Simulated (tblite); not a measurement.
# IPEA1-xTB run of CH8BSi− (SMILES [BH3-]C[SiH3])

Aim: the vertical ionisation energy of CH8BSi− at IPEA1-xTB, from 2 runs. Input form: an ASE script.

Program for the calculation: tblite 0.8.0.

7 further runs of the same task are left out: 2 that didn't finish, 5 set aside as unsound or not needed.

### 1 The molecule

The species is CH8BSi− (11 atoms), meant as a singlet with charge -1. SMILES: `[BH3-]C[SiH3]`. The shape is that of a GFN2-xTB optimisation.

Bond lengths: B1–C2 1.675 Å, C2–Si3 1.863 Å, B1–H4 1.225 Å, B1–H5 1.223 Å, B1–H6 1.223 Å, C2–H7 1.098 Å, C2–H8 1.098 Å, Si3–H9 1.476 Å, Si3–H10 1.476 Å, Si3–H11 1.499 Å. Some angles: B1–C2–Si3 115.1°, B1–C2–H7 109.1°, B1–C2–H8 109.1°, Si3–C2–H7 108.8°, Si3–C2–H8 108.8°, C2–B1–H4 108.9°, C2–B1–H5 110.1°, C2–B1–H6 110.1°, C2–Si3–H9 115.2°, C2–Si3–H10 115.3°.

### 2 Energy and gradient at IPEA1-xTB

Input file input.xyz:

```xyz
11

B     -1.183330     0.937070    -0.285900
C     -0.291040    -0.469070    -0.462010
Si     1.265550    -0.549630     0.558470
H     -2.175380     0.869270    -1.001190
H     -0.512350     1.904440    -0.617510
H     -1.534420     1.068000     0.878180
H     -0.924090    -1.330490    -0.210850
H     -0.026960    -0.596510    -1.520130
H      1.063070    -0.502460     2.020050
H      2.272540     0.486700     0.256240
H      2.046400    -1.817320     0.384650
```

Input file calc.py:

```python
import json
import numpy as np
from ase.io import read
from tblite.ase import TBLite
from ase.units import kcal, mol as mol_
from ase.units import Debye

molecule = read("input.xyz")
start = molecule.get_positions()

molecule.calc = TBLite(
    method="IPEA1-xTB",
    charge=-1,
    accuracy=0.1,
    spin_polarization=1.0,
    verbosity=0,
)
print(f"Potential energy: {molecule.get_potential_energy() / (kcal / mol_):.6f} kcal/mol")
print(f"Dipole: {np.linalg.norm(molecule.get_dipole_moment()) / Debye:.4f} D")
print("Charges:", np.round(molecule.get_charges(), 4))
print("Forces (eV/angstrom):")
for a, F in zip(molecule, molecule.get_forces()):
    print(f"{a.symbol:<2} {F[0]:11.6f} {F[1]:11.6f} {F[2]:11.6f}")
json.dump(dict(energy=molecule.get_potential_energy(), forces=molecule.get_forces().tolist(), dipole=molecule.get_dipole_moment().tolist(), charges=molecule.get_charges().tolist(),
               symbols=molecule.get_chemical_symbols(), start=start.tolist(), final=molecule.positions.tolist()), open("results.json", "w"))
```

Started as:

```bash
python calc.py
```

The program printed:

```text
Potential energy: -6726.342130 kcal/mol
Dipole: 4.4869 D
Charges: [-0.2982 -0.0884 -0.0067 -0.1379 -0.1248 -0.1248  0.0151  0.0151 -0.0779
 -0.0777 -0.0939]
Forces (eV/angstrom):
B    -0.621313    0.916646    0.087830
C     0.383534   -0.003469    0.258956
Si    1.741391   -0.591771    0.870886
H     0.395911   -0.002834    0.266223
H    -0.270127   -0.337089    0.137525
H     0.120448   -0.013440   -0.429441
H    -0.209452   -0.264301   -0.122049
H    -0.079161   -0.160450   -0.319298
H    -0.016400    0.065947   -0.993452
H    -0.800441   -0.577001    0.146654
H    -0.644391    0.967764    0.096165
```

Wall time 0.94 s (1 thread of Intel Xeon at 2.70GHz, shared host).

### 3 Doublet neutral CH8BSi

input.xyz is that of step 2.

Input file script.py:

```python
import json
import numpy as np
from ase.io import read
from tblite.ase import TBLite
from ase.units import kcal, mol as mol_
from ase.units import Debye

system = read("input.xyz")
start = system.get_positions()

system.calc = TBLite(
    method="IPEA1-xTB",
    multiplicity=2,
    accuracy=0.1,
    spin_polarization=1.0,
)
print(f"E: {system.get_potential_energy() / (kcal / mol_):.6f} kcal/mol")
print(f"Dipole: {np.linalg.norm(system.get_dipole_moment()) / Debye:.4f} D")
print("Charges:", np.round(system.get_charges(), 4))
print("Forces (eV/angstrom):")
for a, F in zip(system, system.get_forces()):
    print(f"{a.symbol:<2} {F[0]:11.6f} {F[1]:11.6f} {F[2]:11.6f}")
json.dump(dict(energy=system.get_potential_energy(), forces=system.get_forces().tolist(), dipole=system.get_dipole_moment().tolist(), charges=system.get_charges().tolist(),
               symbols=system.get_chemical_symbols(), start=start.tolist(), final=system.positions.tolist()), open("results.json", "w"))
```

Started as:

```bash
python script.py
```

The program printed:

```text
------------------------------------------------------------
  cycle        total energy    energy error   density error
------------------------------------------------------------
      1     -10.31301705655  -1.0459477E+01   3.3827429E-01
      2     -10.34356537871  -3.0548322E-02   1.9848065E-01
      3     -10.33429219734   9.2731814E-03   4.7154739E-02
      4     -10.34027945429  -5.9872569E-03   2.4919405E-02
      5     -10.34559888939  -5.3194351E-03   5.0585433E-03
      6     -10.34577655772  -1.7766833E-04   1.8716851E-03
      7     -10.34577936359  -2.8058709E-06   8.8283668E-04
      8     -10.34578033865  -9.7505386E-07   2.7372746E-04
      9     -10.34578062387  -2.8522759E-07   9.2352461E-05
     10     -10.34578064517  -2.1292498E-08   5.3541195E-05
     11     -10.34578065672  -1.1557304E-08   1.5503510E-05
     12     -10.34578065723  -5.0248339E-10   2.4077685E-06
     13     -10.34578065723  -8.4234841E-12   4.3715983E-07
------------------------------------------------------------

 total:                                   0.021 sec
E: -6492.075377 kcal/mol
Dipole: 3.8977 D
Charges: [-0.2274 -0.0312  0.2519  0.0515 -0.0548 -0.0546  0.0832  0.0832 -0.0347
 -0.0346 -0.0326]
Forces (eV/angstrom):
B     1.416808    0.722037    1.367627
C    -2.557378    0.683206   -1.368471
Si    2.543023   -0.368342    1.542786
H     0.557450   -0.428594    0.142717
H    -0.572672   -0.376369   -0.128152
H    -0.213987   -0.075228   -0.653853
H     0.320716   -0.395204    0.261044
H     0.524430   -0.233053   -0.039951
H    -0.267553    0.084884   -0.910407
H    -0.863237   -0.404437   -0.044037
H    -0.887601    0.791100   -0.169302
```

It took 1.4 s on 1 thread of Intel Xeon at 2.70GHz, shared host.

### 4 Summary of results

At IPEA1-xTB:

| quantity | value |
| --- | --- |
| singlet CH8BSi−: total energy | -10.71911 Eh |
| singlet CH8BSi−: largest force on an atom | 2.035 eV/Å |
| doublet neutral CH8BSi: total energy | -10.34578 Eh |
| doublet neutral CH8BSi: dipole moment | 3.90 D |
| doublet neutral CH8BSi: largest force on an atom | 2.997 eV/Å |
| vertical detachment energy (to the doublet neutral) | 10.159 eV |

**Reading.** Removing an electron at fixed nuclei costs 10.16 eV (234 kcal/mol). The largest force (singlet CH8BSi−) is 2.03 eV/Å: the shape isn't a stationary point for this species at this level. No empirical shift is applied, and without it xTB methods put this difference several eV too high. Mulliken charges (singlet CH8BSi−) run from -0.30 on B1 to +0.02 on H7.
